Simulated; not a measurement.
Born–Oppenheimer molecular dynamics of BH3O (5 atoms, charge 0, multiplicity 1). It starts from a relaxed structure.

Level of theory: RHF/def2-TZVP.

* ensemble: NVT, Langevin thermostat
* time step: 0.5 fs
* steps asked: 500
* set temperature: 2000 K
* friction: 0.01 /fs
* seed: 309093

Frames 10 fs apart, positions in Å, forces in eV/Å.

Velocities at 100.0 fs (Å/ps):

```
B 2.48 -4.64 -4.29
O 6.90 -4.77 -15.11
H 21.50 -10.02 -23.03
H 24.68 6.72 60.31
H -1.57 -24.88 -42.78
```

```xyz
5
Properties=species:S:1:pos:R:3:forces:R:3 time_fs=100.0 energy_less_start_eV=0.429 T=1057
B 0.465 -0.305 0.060 0.16 -1.27 -0.45
O 0.177 -1.518 0.561 -0.66 0.35 1.24
H 0.357 -1.398 1.485 0.24 -1.18 -0.10
H -0.128 -0.084 -0.930 0.30 0.87 -0.42
H 1.331 0.212 0.677 -0.05 1.23 -0.26
5
Properties=species:S:1:pos:R:3:forces:R:3 time_fs=110.0 energy_less_start_eV=0.384 T=1036
B 0.511 -0.350 -0.025 -0.34 2.48 -2.35
O 0.259 -1.563 0.450 0.07 -0.36 1.15
H 0.659 -1.826 1.284 -0.20 0.41 -1.12
H -0.149 0.191 -1.043 0.74 -1.59 1.72
H 1.375 0.457 0.297 -0.26 -0.94 0.61
5
Properties=species:S:1:pos:R:3:forces:R:3 time_fs=120.0 energy_less_start_eV=0.321 T=841
B 0.547 -0.379 -0.125 -2.14 -1.99 -0.54
O 0.353 -1.635 0.423 0.87 0.66 -0.83
H 1.083 -2.035 0.889 -0.60 0.65 0.03
H -0.263 -0.154 -1.108 1.44 0.14 1.60
H 1.331 0.326 0.385 0.44 0.55 -0.26
5
Properties=species:S:1:pos:R:3:forces:R:3 time_fs=130.0 energy_less_start_eV=0.439 T=1015
B 0.571 -0.507 -0.117 1.15 2.57 -0.22
O 0.417 -1.694 0.367 -1.83 -2.00 -0.20
H 1.222 -2.027 0.616 1.92 -1.20 1.63
H -0.046 -0.216 -1.023 -1.24 0.80 -1.08
H 1.408 0.245 0.328 0.00 -0.17 -0.13
5
Properties=species:S:1:pos:R:3:forces:R:3 time_fs=140.0 energy_less_start_eV=0.439 T=1090
B 0.642 -0.497 -0.133 2.57 -3.49 3.26
O 0.497 -1.868 0.312 0.43 3.58 -1.19
H 1.210 -2.110 0.884 -0.22 0.02 -0.13
H -0.039 0.021 -0.814 -2.31 0.70 -1.90
H 1.586 0.193 0.264 -0.47 -0.81 -0.05
5
Properties=species:S:1:pos:R:3:forces:R:3 time_fs=150.0 energy_less_start_eV=0.649 T=857
B 0.701 -0.583 -0.114 -0.04 4.98 0.66
O 0.577 -1.806 0.165 0.07 -5.71 3.32
H 1.053 -2.090 0.991 -0.76 0.45 -2.66
H -0.298 0.039 -0.439 0.77 -0.19 -0.79
H 1.695 -0.049 0.314 -0.04 0.47 -0.53
5
Properties=species:S:1:pos:R:3:forces:R:3 time_fs=160.0 energy_less_start_eV=0.368 T=1453
B 0.743 -0.490 -0.082 -2.93 -1.64 -1.79
O 0.604 -1.890 0.066 1.14 3.12 0.77
H 1.366 -2.148 0.576 -0.42 -0.56 -0.48
H -0.277 0.150 -0.567 1.57 -1.07 0.93
H 1.757 0.068 0.040 0.64 0.15 0.56
5
Properties=species:S:1:pos:R:3:forces:R:3 time_fs=170.0 energy_less_start_eV=0.678 T=1303
B 0.740 -0.531 -0.128 -1.34 2.65 0.33
O 0.676 -1.847 -0.003 -5.44 3.58 1.27
H 1.286 -2.390 -0.265 5.17 -3.98 -1.54
H -0.337 0.207 -0.299 1.52 -1.63 0.32
H 1.730 0.148 0.035 0.08 -0.62 -0.38
5
Properties=species:S:1:pos:R:3:forces:R:3 time_fs=180.0 energy_less_start_eV=0.447 T=1404
B 0.674 -0.450 -0.092 1.89 -1.39 0.84
O 0.708 -1.826 -0.065 -0.65 0.26 -1.53
H 1.218 -2.252 -0.760 -0.09 0.56 1.22
H -0.350 0.082 0.210 0.27 0.21 -0.13
H 1.824 0.028 -0.211 -1.42 0.36 -0.39
5
Properties=species:S:1:pos:R:3:forces:R:3 time_fs=190.0 energy_less_start_eV=0.356 T=1601
B 0.667 -0.414 -0.035 0.19 -1.75 -2.48
O 0.690 -1.784 -0.173 3.01 1.01 -1.86
H 1.423 -1.972 -0.848 -2.54 0.10 2.22
H -0.132 0.067 0.600 -0.90 0.65 1.45
H 1.282 0.228 -0.859 0.25 -0.01 0.66
5
Properties=species:S:1:pos:R:3:forces:R:3 time_fs=200.0 energy_less_start_eV=0.492 T=1643
B 0.558 -0.371 -0.089 0.59 -2.12 0.68
O 0.707 -1.721 -0.281 -0.94 1.03 1.25
H 1.374 -2.231 -0.663 0.61 -0.02 -1.07
H 0.318 -0.095 1.044 -0.41 0.41 -0.10
H 0.705 0.398 -0.937 0.16 0.70 -0.76
5
Properties=species:S:1:pos:R:3:forces:R:3 time_fs=210.0 energy_less_start_eV=0.326 T=1964
B 0.477 -0.365 -0.155 0.73 0.08 1.17
O 0.785 -1.666 -0.353 -0.30 0.81 0.95
H 1.105 -2.060 -1.119 -0.02 -0.12 -1.47
H 0.557 -0.128 1.045 -0.55 0.29 -0.69
H 0.257 0.557 -0.935 0.14 -1.06 0.04
```

Of the whole run (250 fs, mean temperature of the second half 1501 K): The mean temperature of the second half is 25 % below the set value. A run of 0.25 ps of so small a system gives no equilibrium averages.

Time of the run: 3.2 min on 1 thread of Intel(R) Xeon(R) Platinum 8259CL CPU @ 2.50GHz (Skylake/Cascade Lake) (shared host), peak memory 0.12 GiB.
